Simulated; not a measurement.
Species: N, charge 0, quartet.

Property: first ionisation energy (N+ (triplet) against N (quartet)), in eV. UHF or UKS for unpaired electrons; spin-orbit terms are left out. CBS(X,Y): correlation extrapolated as X^-3, Hartree-Fock from the larger set. A bracket is a step between two methods taken in the basis named. The functionals are non-relativistic, so their misses hold any scalar relativity. Double hybrids freeze cores in their MP2 part. '+ core + X2C': CCSD(T) terms for core correlation (cc-pwCVTZ) and scalar relativity (cc-pVTZ-DK). Full CI freezes restricted core orbitals, also for open shells; the composite that ends in it estimates full CI at the basis-set limit.

Measured: 14.53 eV (NIST values in pymatgen's periodic table), between the lowest fine-structure levels.

Task: How far off this value is PBE/def2-TZVPD, in which direction, and which of these levels come nearer: r2SCAN/def2-TZVPD, wB97M-V/def2-TZVPD, B2PLYP/def2-TZVPD, CCSD(T)/CBS(aug-cc-pVTZ,aug-cc-pVQZ) + core + X2C?

Result: PBE gives 14.72 eV, 0.19 eV above it. Errors of the others: r2SCAN/def2-TZVPD 0.27; wB97M-V/def2-TZVPD -0.01; B2PLYP/def2-TZVPD -0.03; CCSD(T)/CBS(aug-cc-pVTZ,aug-cc-pVQZ) + core + X2C 0.01; CCSD(T)/CBS(aug-cc-pVTZ,aug-cc-pVQZ) + [CCSDT(Q) - CCSD(T)]/aug-cc-pVQZ + [FCI - CCSDT(Q)]/aug-cc-pVTZ + core + X2C 0.01 eV. Nearer than PBE: wB97M-V/def2-TZVPD, B2PLYP/def2-TZVPD, CCSD(T)/CBS(aug-cc-pVTZ,aug-cc-pVQZ) + core + X2C, CCSD(T)/CBS(aug-cc-pVTZ,aug-cc-pVQZ) + [CCSDT(Q) - CCSD(T)]/aug-cc-pVQZ + [FCI - CCSDT(Q)]/aug-cc-pVTZ + core + X2C.
